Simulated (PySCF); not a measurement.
## Deuteron quadrupole couplings in `CC(C)(C)[NH3+]`

Species: C₄H₁₂N (charge +1).
Z-matrix (Å and degrees, GFN2-xTB geometry), rows numbered from 1:
```
C 
C   1  1.5194
C   2  1.5194  1  111.98
C   2  1.5194  1  112.11  3   126.84
N   2  1.5293  1  106.83  3  -116.58
H   1  1.0858  2  109.67  3   -63.46
H   1  1.0874  2  111.54  3   177.59
H   1  1.0875  2  111.47  3    55.43
H   3  1.0874  2  111.48  1  -177.33
H   3  1.0858  2  109.68  1    63.76
H   3  1.0874  2  111.48  1   -55.16
H   4  1.0857  2  109.71  1   -63.33
H   4  1.0875  2  111.51  1    55.64
H   4  1.0875  2  111.45  1   177.77
H   5  1.0276  2  110.19  1   -60.11
H   5  1.0276  2  110.20  1    59.94
H   5  1.0276  2  110.11  1   179.93
```

Level: PBE0/pcSseg-1 (PySCF, non-relativistic); Q(2H) = 0.00286 b; rigid geometry, the same for H and D, with no vibrational averaging.

Q: Give the electric field gradient Vzz (the principal value of largest size), its asymmetry and the 2H coupling at each hydrogen.

A: 
```tsv
atom	bonded to	bond length (Å)	Vzz (au)	η	χzz (kHz)
H6	C1	1.086	0.3103	0.04	209
H7	C1	1.087	0.3089	0.04	208
H8	C1	1.087	0.3087	0.04	207
H9	C3	1.087	0.3088	0.04	208
H10	C3	1.086	0.3103	0.04	209
H11	C3	1.087	0.3088	0.04	208
H12	C4	1.086	0.3105	0.04	209
H13	C4	1.087	0.3087	0.04	207
H14	C4	1.087	0.3086	0.04	207
H15	N5	1.028	0.3308	0.01	222
H16	N5	1.028	0.3309	0.01	222
H17	N5	1.028	0.3308	0.01	222
```

Q: Average by the element that carries the hydrogen.

A: on C: 208 kHz over 9 positions, mean bond length 1.087 Å; on N: 222 kHz over 3 positions, mean bond length 1.028 Å.

Q: Give the 2H NMR doublet splittings at H7 for a magnetic field along the z, y and x axes of the gradient: 3χ/2, 3χ(1 + η)/4, 3χ(1 − η)/4.

A: With |χ| = 207.6 kHz and η = 0.041: 311, 162 and 149 kHz, to first order and without motion.

Geometry: GFN2-xTB; no solvent, vibrations or thermal averaging. GFN2-xTB bond lengths can be off by several hundredths of an ångström, more for odd bonds, and the gradients follow them. The small basis limits the accuracy of the gradients.

Run time: the PBE0/pcSseg-1 NMR shielding run behind this (17 atoms in its input) took 14 s (wall time) on one thread of Intel Xeon Platinum 8488C, with a peak memory of 0.71 GiB. The host was shared, so the time is rough.
